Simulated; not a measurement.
```xyz
26

C    -1.944   -0.918    0.435
C    -0.469   -1.003    0.812
C    -0.072   -2.467    0.965
C     0.493   -0.279   -0.158
C     0.070   -0.412   -1.616
C     0.795    1.171    0.266
C     1.897    1.786   -0.586
C    -0.416    2.094    0.305
H    -2.561   -1.344    1.231
H    -2.152   -1.489   -0.474
H    -2.282    0.105    0.265
H    -0.347   -0.527    1.794
H    -0.742   -2.990    1.652
H    -0.119   -2.987    0.003
H     0.947   -2.566    1.347
H     1.456   -0.798   -0.064
H    -0.835    0.156   -1.838
H    -0.130   -1.456   -1.870
H     0.856   -0.064   -2.288
H     1.180    1.101    1.292
H     2.765    1.124   -0.658
H     2.233    2.734   -0.158
H     1.551    1.994   -1.602
H    -1.158    1.769    1.036
H    -0.109    3.107    0.580
H    -0.906    2.159   -0.671
```

Total charge 0; spin multiplicity 1.

Q: List the r2SCAN/def2-TZVPP orbital energies in eV. (Best estimate.)

A: the program gave: Occupied: -272.99, -272.98, -272.90, -272.56, -272.56, -272.55, -272.53, -272.51, -21.64, -20.25, -18.70, -17.72, -17.50, -16.56, -14.59, -13.50, -12.03, -11.79, -11.40, -10.75, -10.20, -10.00, -9.76, -9.55, -9.37, -9.19, -9.14, -8.67, -8.26, -8.01, -7.57, -7.43, -7.23. Lowest empty: 0.88, 1.57, 1.90, 1.91, 2.43, 2.59, 2.72, 2.87.
